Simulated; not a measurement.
Cost against result

The pair of HF (SMILES F, atoms 1–2) and C2H4O (SMILES CC=O, atoms 3–9), both closed shells, in one local arrangement (a lower one may exist), relaxed at PBE0-D4/def2-TZVP:

F1  (0.897, -0.843, -2.260)
H2  (0.916, -0.075, -1.707)
C3  (-0.554, -0.437, 0.664)
C4  (0.135, 0.855, 0.412)
O5  (0.791, 1.114, -0.570)
H6  (-0.397, -1.143, -0.150)
H7  (-1.623, -0.246, 0.804)
H8  (-0.191, -0.853, 1.609)
H9  (0.026, 1.628, 1.197)
(Å)

Interaction energies are counterpoise-corrected; the time is that of the whole pair.

Program: an electronic-structure code. Basis: as named in each row. Cores are frozen in the correlated methods. B3LYP uses VWN-RPA correlation. Extrapolation: Hartree–Fock as exp(−7.88 √X), correlation as X^−2.97.

Times are rough, for one single point on 4 threads of a shared host (Intel Xeon 6975P-C).

The estimate by CCSD(T) at an estimated basis limit (MP2 extrapolated from triple and quadruple zeta, plus CCSD(T) − MP2 in triple zeta) is -10.07 kcal/mol.

```csv
method,basis,time (s),interaction energy (kcal/mol),method less estimate
HF,STO-3G,under 1,2.99,13.05
PBE-D4,STO-3G,under 1,-2.57,7.50
SPW92,def2-SVP,under 1,-14.13,-4.06
B3LYP-D4,6-31G,under 1,-10.52,-0.45
PBE-D4,def2-SVP,under 1,-9.63,0.44
PBE0-D4,def2-SVP,under 1,-10.03,0.03
PBE-D4,def2-TZVPPD,1,-10.91,-0.85
BLYP-D4,def2-TZVPPD,1,-10.08,-0.01
wB97M-V,def2-SVP,1,-9.24,0.83
revPBE-D4,def2-TZVPPD,1,-9.44,0.63
CCSD(T),def2-SVP,1,-6.52,3.54
r2SCAN-D4,def2-TZVPPD,2,-11.32,-1.25
PBE0-D4,def2-TZVPPD,2,-11.13,-1.06
B3LYP-D4,def2-TZVPPD,2,-10.76,-0.69
HSE06-D4,def2-TZVPPD,2,-11.08,-1.02
B2PLYP,def2-TZVPPD,3,-9.75,0.31
B97M-V,def2-TZVPPD,3,-10.44,-0.38
wB97M-V,def2-TZVPPD,3,-10.51,-0.45
wB97X-V,def2-TZVPPD,4,-10.68,-0.62
MP2,def2-QZVPPD,11,-9.61,0.45
CCSD(T),def2-TZVPPD,29,-9.31,0.76
```

No T1 diagnostic of these runs exceeds 0.015.
